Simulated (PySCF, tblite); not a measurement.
# HNO: fragmentation of the cation, part 3 of 3

tblite 0.8.0 and PySCF 2.14.0. Atoms count from 0. Earlier steps stand in the parts before.

## 33. Fragmentation of the cation: MP2/aug-cc-pVTZ

This step combines the energies above: geometries from PBE0-D3(BJ)/def2-SVP, zero-point and thermal terms from PBE0-D3(BJ)/def2-SVP.

What the job is given:

```
{"job": {"kind": "ms", "cap": 5, "geom": {"xc": "PBE0", "basis": "def2-SVP", "d3": "d3bj", "grid": 1}, "hess": 1, "level": {"xc": "MP2", "basis": "aug-cc-pVTZ"}}, "charge": 0, "multiplicity": 1}
N     -0.055535     0.432270    -0.003881
O      0.958994    -0.186996    -0.028203
H     -0.880497    -0.250349     0.006977
```

Output (the driver's rows laid out field by field):

```text
fragmentation thresholds of the radical cation, MP2/aug-cc-pVTZ // PBE0-D3(BJ)/def2-SVP

row 1
  mz                      30
  route                   bond cut
  ion                     formula NO, charge 1, multiplicity 1, smiles N#[O+], kept yes, pieces 1, point_group Cinfv
  lost                    formula H, charge 0, multiplicity 2, smiles [H], kept yes, pieces 1
  threshold_ev            10.8475
  electronic_ev           11.0736
  enthalpy                1051.56
```

Wall time 13 s (1 thread of Arm Neoverse V1, shared host).

Key values:

```
            quantity     value
 vertical ionisation  11.18 eV
adiabatic ionisation  10.26 eV
```

Thresholds above the neutral molecule, for the routes that were computed (an m/z can be reached lower by another route):

```
m/z     ion  lost     route     eV
 30  N#[O+]   [H]  bond cut  10.85
```

## 34. Single point (HNO): HF/aug-cc-pVTZ

Geometry: PBE0-D3(BJ)/def2-SVP.

What the job is given:

```
{"job": {"kind": "sp", "xc": "HF", "basis": "aug-cc-pVTZ", "grid": 2}, "charge": 0, "multiplicity": 1}
N     -0.055535     0.432270    -0.003881
O      0.958994    -0.186996    -0.028203
H     -0.880497    -0.250349     0.006977
```

What it wrote:

```text
final grid: 27576 points
cycle   1  E = -129.7590625682  dE =  1.807e-01  |g| = 6.226e-01  |ddm| = 2.868e+00
cycle   2  E = -129.7938799690  dE = -3.482e-02  |g| = 5.333e-01  |ddm| = 1.085e+00
cycle   3  E = -129.8395707351  dE = -4.569e-02  |g| = 5.569e-02  |ddm| = 5.211e-01
cycle   4  E = -129.8404533265  dE = -8.826e-04  |g| = 2.288e-02  |ddm| = 8.155e-02
cycle   5  E = -129.8406584862  dE = -2.052e-04  |g| = 7.438e-03  |ddm| = 4.066e-02
cycle   6  E = -129.8406983880  dE = -3.990e-05  |g| = 3.465e-03  |ddm| = 1.763e-02
cycle   7  E = -129.8407070048  dE = -8.617e-06  |g| = 1.034e-03  |ddm| = 9.877e-03
cycle   8  E = -129.8407076838  dE = -6.790e-07  |g| = 1.969e-04  |ddm| = 3.036e-03
cycle   9  E = -129.8407077170  dE = -3.323e-08  |g| = 4.507e-05  |ddm| = 6.399e-04
cycle  10  E = -129.8407077186  dE = -1.589e-09  |g| = 9.271e-06  |ddm| = 1.456e-04
converged SCF energy = -129.8407077186
```

Wall time 0.26 s (1 thread of Arm Neoverse V1, shared host).

## 35. Single point (HNO+ (doublet)): HF/aug-cc-pVTZ

Geometry: PBE0-D3(BJ)/def2-SVP, that of another charge or spin state.

What the job is given:

```
{"job": {"kind": "sp", "xc": "HF", "basis": "aug-cc-pVTZ", "grid": 2}, "charge": 1, "multiplicity": 2}
N     -0.055535     0.432270    -0.003881
O      0.958994    -0.186996    -0.028203
H     -0.880497    -0.250349     0.006977
```

What it wrote:

```text
final grid: 27576 points
cycle   1  E = -129.4695060137  dE = -5.165e-02  |g| = 1.358e-01  |ddm| = 5.930e-01
cycle   2  E = -129.4754262629  dE = -5.920e-03  |g| = 8.332e-02  |ddm| = 2.419e-01
cycle   3  E = -129.4781299035  dE = -2.704e-03  |g| = 3.589e-02  |ddm| = 9.831e-02
cycle   4  E = -129.4795404119  dE = -1.411e-03  |g| = 2.426e-02  |ddm| = 5.579e-02
cycle   5  E = -129.4813298461  dE = -1.789e-03  |g| = 1.963e-02  |ddm| = 7.573e-02
cycle   6  E = -129.4840382689  dE = -2.708e-03  |g| = 1.590e-02  |ddm| = 1.360e-01
cycle   7  E = -129.4860105220  dE = -1.972e-03  |g| = 1.239e-02  |ddm| = 1.354e-01
cycle   8  E = -129.4865498774  dE = -5.394e-04  |g| = 1.309e-02  |ddm| = 5.003e-02
cycle   9  E = -129.4864055147  dE =  1.444e-04  |g| = 1.331e-02  |ddm| = 1.017e-02
cycle  10  E = -129.4876390206  dE = -1.234e-03  |g| = 1.316e-02  |ddm| = 1.012e-01
cycle  11  E = -129.4889724035  dE = -1.333e-03  |g| = 1.168e-02  |ddm| = 1.221e-01
cycle  12  E = -129.4897350871  dE = -7.627e-04  |g| = 6.348e-03  |ddm| = 9.744e-02
cycle  13  E = -129.4899906500  dE = -2.556e-04  |g| = 2.273e-03  |ddm| = 7.120e-02
cycle  14  E = -129.4900022735  dE = -1.162e-05  |g| = 8.519e-04  |ddm| = 1.372e-02
cycle  15  E = -129.4900018999  dE =  3.736e-07  |g| = 4.780e-04  |ddm| = 3.754e-03
cycle  16  E = -129.4899995936  dE =  2.306e-06  |g| = 8.411e-04  |ddm| = 1.694e-02
cycle  17  E = -129.4900028598  dE = -3.266e-06  |g| = 3.099e-04  |ddm| = 6.547e-03
cycle  18  E = -129.4900032511  dE = -3.913e-07  |g| = 1.482e-04  |ddm| = 1.982e-03
cycle  19  E = -129.4900033738  dE = -1.227e-07  |g| = 9.940e-06  |ddm| = 1.790e-03
cycle  20  E = -129.4900033742  dE = -4.481e-10  |g| = 3.819e-06  |ddm| = 9.804e-05
converged SCF energy = -129.4900033742
```

It took 0.58 s on 1 thread of Arm Neoverse V1, shared host.

## 36. Single point (HNO): HF/aug-cc-pVTZ

Geometry: PBE0-D3(BJ)/def2-SVP, that of another charge or spin state.

What the job is given:

```
{"job": {"kind": "sp", "xc": "HF", "basis": "aug-cc-pVTZ", "grid": 2}, "charge": 0, "multiplicity": 1}
N     -0.015932     0.333041    -0.011453
O      1.005429    -0.120226    -0.049435
H     -0.943574    -0.222966     0.010675
```

What it wrote:

```text
final grid: 27576 points
cycle   1  E = -129.7618103970  dE =  4.028e-01  |g| = 5.624e-01  |ddm| = 2.988e+00
cycle   2  E = -129.7982928789  dE = -3.648e-02  |g| = 4.152e-01  |ddm| = 9.391e-01
cycle   3  E = -129.8252075153  dE = -2.691e-02  |g| = 5.291e-02  |ddm| = 4.216e-01
cycle   4  E = -129.8259451094  dE = -7.376e-04  |g| = 1.984e-02  |ddm| = 7.635e-02
cycle   5  E = -129.8261029348  dE = -1.578e-04  |g| = 6.389e-03  |ddm| = 3.667e-02
cycle   6  E = -129.8261333676  dE = -3.043e-05  |g| = 2.765e-03  |ddm| = 1.581e-02
cycle   7  E = -129.8261389066  dE = -5.539e-06  |g| = 6.456e-04  |ddm| = 8.511e-03
cycle   8  E = -129.8261391230  dE = -2.164e-07  |g| = 1.176e-04  |ddm| = 1.765e-03
cycle   9  E = -129.8261391328  dE = -9.785e-09  |g| = 3.338e-05  |ddm| = 3.447e-04
converged SCF energy = -129.8261391328
```

It took 0.25 s on 1 thread of Arm Neoverse V1, shared host.

## 37. Single point (HNO+ (doublet), [NH+]=O): HF/aug-cc-pVTZ

Geometry: PBE0-D3(BJ)/def2-SVP.

What the job is given:

```
{"job": {"kind": "sp", "xc": "HF", "basis": "aug-cc-pVTZ", "grid": 2}, "charge": 1, "multiplicity": 2}
N     -0.015932     0.333041    -0.011453
O      1.005429    -0.120226    -0.049435
H     -0.943574    -0.222966     0.010675
```

What it wrote:

```text
final grid: 27576 points
cycle   1  E = -129.4943620605  dE = -4.995e-02  |g| = 1.185e-01  |ddm| = 5.897e-01
cycle   2  E = -129.4993902545  dE = -5.028e-03  |g| = 3.832e-02  |ddm| = 2.098e-01
cycle   3  E = -129.5001501139  dE = -7.599e-04  |g| = 1.647e-02  |ddm| = 5.772e-02
cycle   4  E = -129.5004617430  dE = -3.116e-04  |g| = 1.234e-02  |ddm| = 3.929e-02
cycle   5  E = -129.5005976027  dE = -1.359e-04  |g| = 6.042e-03  |ddm| = 1.916e-02
cycle   6  E = -129.5007477111  dE = -1.501e-04  |g| = 4.712e-03  |ddm| = 2.584e-02
cycle   7  E = -129.5009018185  dE = -1.541e-04  |g| = 3.700e-03  |ddm| = 3.465e-02
cycle   8  E = -129.5009852307  dE = -8.341e-05  |g| = 3.381e-03  |ddm| = 2.249e-02
cycle   9  E = -129.5010562068  dE = -7.098e-05  |g| = 3.261e-03  |ddm| = 1.950e-02
cycle  10  E = -129.5011097302  dE = -5.352e-05  |g| = 3.217e-03  |ddm| = 1.454e-02
cycle  11  E = -129.5012225006  dE = -1.128e-04  |g| = 3.126e-03  |ddm| = 3.093e-02
cycle  12  E = -129.5016408297  dE = -4.183e-04  |g| = 5.842e-03  |ddm| = 2.335e-01
cycle  13  E = -129.5012767220  dE =  3.641e-04  |g| = 4.164e-03  |ddm| = 2.171e-01
cycle  14  E = -129.5015606236  dE = -2.839e-04  |g| = 3.003e-03  |ddm| = 9.506e-02
cycle  15  E = -129.5016779087  dE = -1.173e-04  |g| = 4.980e-04  |ddm| = 9.425e-02
cycle  16  E = -129.5016781227  dE = -2.140e-07  |g| = 1.236e-04  |ddm| = 6.095e-03
cycle  17  E = -129.5016782008  dE = -7.813e-08  |g| = 9.572e-05  |ddm| = 1.037e-03
cycle  18  E = -129.5016782441  dE = -4.330e-08  |g| = 3.628e-05  |ddm| = 2.252e-03
cycle  19  E = -129.5016782393  dE =  4.867e-09  |g| = 4.620e-05  |ddm| = 1.639e-03
converged SCF energy = -129.5016782393
```

It took 0.56 s on 1 thread of Arm Neoverse V1, shared host.

## 38. Single point (NO+): HF/aug-cc-pVTZ

Geometry: PBE0-D3(BJ)/def2-SVP.

What the job is given:

```
{"job": {"kind": "sp", "xc": "HF", "basis": "aug-cc-pVTZ", "grid": 2}, "charge": 1, "multiplicity": 1}
N      0.002530     0.399889    -0.007707
O      0.906262    -0.152135    -0.052688
```

What it wrote:

```text
final grid: 22200 points
cycle   1  E = -128.8503909452  dE =  8.407e-01  |g| = 7.201e-01  |ddm| = 2.668e+00
cycle   2  E = -128.9415086796  dE = -9.112e-02  |g| = 4.016e-01  |ddm| = 1.295e+00
cycle   3  E = -128.9635784402  dE = -2.207e-02  |g| = 1.505e-01  |ddm| = 5.037e-01
cycle   4  E = -128.9668918932  dE = -3.313e-03  |g| = 1.482e-02  |ddm| = 1.507e-01
cycle   5  E = -128.9669541494  dE = -6.226e-05  |g| = 2.146e-03  |ddm| = 3.059e-02
cycle   6  E = -128.9669554369  dE = -1.288e-06  |g| = 1.895e-04  |ddm| = 5.183e-03
cycle   7  E = -128.9669554476  dE = -1.064e-08  |g| = 2.655e-05  |ddm| = 5.655e-04
cycle   8  E = -128.9669554478  dE = -2.090e-10  |g| = 9.174e-06  |ddm| = 7.397e-05
converged SCF energy = -128.9669554478
```

Run time: 0.17 s. Hardware: 1 thread of Arm Neoverse V1, shared host.

## 39. Single point (H radical): HF/aug-cc-pVTZ

Geometry: atom.

What the job is given:

```
{"job": {"kind": "sp", "xc": "HF", "basis": "aug-cc-pVTZ", "grid": 2}, "charge": 0, "multiplicity": 2}
H      0.000000     0.000000     0.000000
```

What it wrote:

```text
final grid: 5376 points
cycle   1  E = -0.4886161531  dE = -1.657e-01  |g| = 7.409e-02  |ddm| = 9.514e-01
cycle   2  E = -0.4980704924  dE = -9.454e-03  |g| = 2.929e-02  |ddm| = 2.429e-01
cycle   3  E = -0.4998202702  dE = -1.750e-03  |g| = 7.675e-04  |ddm| = 1.592e-01
cycle   4  E = -0.4998211564  dE = -8.863e-07  |g| = 9.342e-05  |ddm| = 4.419e-03
cycle   5  E = -0.4998211760  dE = -1.953e-08  |g| = 8.877e-06  |ddm| = 5.878e-04
cycle   6  E = -0.4998211760  dE = -5.757e-11  |g| = 2.839e-08  |ddm| = 5.007e-05
converged SCF energy = -0.4998211760
```

Wall time 0.03 s (1 thread of Arm Neoverse V1, shared host).

## 40. Fragmentation of the cation: HF/aug-cc-pVTZ

This step combines the energies above: geometries from PBE0-D3(BJ)/def2-SVP, zero-point and thermal terms from PBE0-D3(BJ)/def2-SVP.

What the job is given:

```
{"job": {"kind": "ms", "cap": 5, "geom": {"xc": "PBE0", "basis": "def2-SVP", "d3": "d3bj", "grid": 1}, "hess": 1, "level": {"xc": "HF", "basis": "aug-cc-pVTZ"}}, "charge": 0, "multiplicity": 1}
N     -0.055535     0.432270    -0.003881
O      0.958994    -0.186996    -0.028203
H     -0.880497    -0.250349     0.006977
```

Output (the driver's rows laid out field by field):

```text
fragmentation thresholds of the radical cation, HF/aug-cc-pVTZ // PBE0-D3(BJ)/def2-SVP

row 1
  mz                      30
  route                   bond cut
  ion                     formula NO, charge 1, multiplicity 1, smiles N#[O+], kept yes, pieces 1, point_group Cinfv
  lost                    formula H, charge 0, multiplicity 2, smiles [H], kept yes, pieces 1
  threshold_ev            9.949
  electronic_ev           10.1752
  enthalpy                964.88
```

Wall time 2.1 s (1 thread of Arm Neoverse V1, shared host).

Key values:

```
            quantity    value
 vertical ionisation  9.54 eV
adiabatic ionisation  9.22 eV
```

Thresholds above the neutral molecule, for the routes that were computed (an m/z can be reached lower by another route):

```
m/z     ion  lost     route    eV
 30  N#[O+]   [H]  bond cut  9.95
```

## 41. Outcome

This closing draws on all 3 parts.

| quantity | value |
| --- | --- |
| strongest single infrared mode (GFN2-xTB) | 2738 cm⁻¹, 102 km/mol |
| zero-point energy (GFN2-xTB) | 8.4 kcal/mol |
| point group | Cs |
| rotational constants (main isotopes) | 554.98, 43.63, 40.45 GHz |
| vertical ionisation (step 19, B3LYP-D3(BJ)/def2-TZVP) | 10.49 eV |
| adiabatic ionisation (step 19, B3LYP-D3(BJ)/def2-TZVP) | 10.15 eV |
| lowest fragment | m/z 30 at 11.64 eV |
| vertical ionisation (step 26, CCSD(T)/aug-cc-pVTZ) | 10.39 eV |
| adiabatic ionisation (step 26, CCSD(T)/aug-cc-pVTZ) | 10.13 eV |
| lowest fragment | m/z 30 at 11.20 eV |
| vertical ionisation (step 33, MP2/aug-cc-pVTZ) | 11.18 eV |
| adiabatic ionisation (step 33, MP2/aug-cc-pVTZ) | 10.26 eV |
| lowest fragment | m/z 30 at 10.85 eV |
| vertical ionisation (step 40, HF/aug-cc-pVTZ) | 9.54 eV |
| adiabatic ionisation (step 40, HF/aug-cc-pVTZ) | 9.22 eV |
| lowest fragment | m/z 30 at 9.95 eV |

**Reading.** No mode is imaginary among the 3: a minimum at this level. The strongest single mode, at 2738 cm⁻¹, moves mainly H2. GFN2-xTB is a fitted tight-binding method: band positions and strengths are rough. Its intensities can rank the bands wrongly. Relaxing lowered the energy by 0.026 eV in 4 steps; the close pair that moved most is N0–O1, from 1.201 to 1.189 Å (PBE0/def2-SVP). At B3LYP-D3(BJ)/def2-TZVP the lowest of the channels listed gives m/z 30; these are thermochemical thresholds for the fragments as drawn, without barriers or kinetic shifts, and lower isomers or channels can be missing. In steps 21, 28, 35 the state is spin-contaminated. At CCSD(T)/aug-cc-pVTZ the lowest of the channels listed gives m/z 30; these are thermochemical thresholds for the fragments as drawn, without barriers or kinetic shifts, and lower isomers or channels can be missing. At MP2/aug-cc-pVTZ the lowest of the channels listed gives m/z 30; these are thermochemical thresholds for the fragments as drawn, without barriers or kinetic shifts, and lower isomers or channels can be missing. At HF/aug-cc-pVTZ the lowest of the channels listed gives m/z 30; these are thermochemical thresholds for the fragments as drawn, without barriers or kinetic shifts, and lower isomers or channels can be missing. Hartree-Fock lacks correlation, so its bond and fragment energies are far off.
